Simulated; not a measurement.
One arrangement of a pair

The pair of HCN (SMILES C#N, atoms 1–3) and OCS (SMILES O=C=S, atoms 4–6), both closed shells, in one local arrangement (a lower one may exist), relaxed at PBE0-D4/def2-TZVP:

C1  (-0.087, -0.013, -2.214)
N2  (-0.012, 0.090, -1.076)
H3  (-0.158, -0.109, -3.276)
O4  (-0.745, 0.986, 2.062)
C5  (-0.001, 0.113, 2.168)
S6  (1.003, -1.066, 2.335)
(Å)

Basis: def2-TZVPPD, with def2-QZVPPD for the basis limit; cores frozen in the correlated methods. B3LYP uses VWN-RPA correlation. Extrapolation: Hartree–Fock as exp(−7.88 √X), correlation as X^−2.97. Interaction energies count from these two fragments, frozen as in the pair, with the counterpoise correction; negative means bound.

(1) What is the interaction energy by CCSD(T) at an estimated basis limit (MP2 extrapolated from triple and quadruple zeta, plus CCSD(T) − MP2 in triple zeta)? (Judge from chemistry; the value comes from the calculation.)

(2) Which atoms make the shortest contact between the fragments?

The T1 diagnostic stays at or below 0.020.

## Answers

(1) Computed: -5.4 kJ/mol. Hartree–Fock alone gives -0.6 kJ/mol at the basis limit. It counts from the two fragments frozen as in the pair.

The same quantity by other methods in triple zeta, and each one's difference from that estimate:
```
   method  E_int (kJ/mol)  difference
   PBE-D4            -5.6        -0.3
revPBE-D4            -4.9         0.4
  BLYP-D4            -4.8         0.6
r2SCAN-D4            -4.7         0.7
   B97M-V            -5.1         0.3
  PBE0-D4            -5.4        -0.1
 B3LYP-D4            -5.4         0.0
 HSE06-D4            -5.4         0.0
  wB97X-V            -5.6        -0.2
  wB97M-V            -5.3         0.1
   B2PLYP            -2.8         2.6
       HF            -0.6         4.8
      MP2            -5.7        -0.3
     CCSD            -4.1         1.3
  CCSD(T)            -4.9         0.5
```
Differences are method less estimate.

(2) N2 and C5, 3.24 Å apart.

Basis-set superposition shift (counterpoise-corrected less uncorrected): CCSD(T) 1.6; MP2 1.5; HF 0.1; PBE0-D4 0.2; wB97M-V 0.2 kJ/mol.

For scale, one of the runs: CCSD(T)/def2-TZVPPD, 219 basis functions, launched by `dft run in.yaml --threads 4 --pin off --events-out ev --progress --plain --max-ram 9574MiB`. The run took 50 s on 4 CPU threads of an Intel Xeon Platinum 8259CL (shared host), with 3.4 GiB of host memory at its peak.
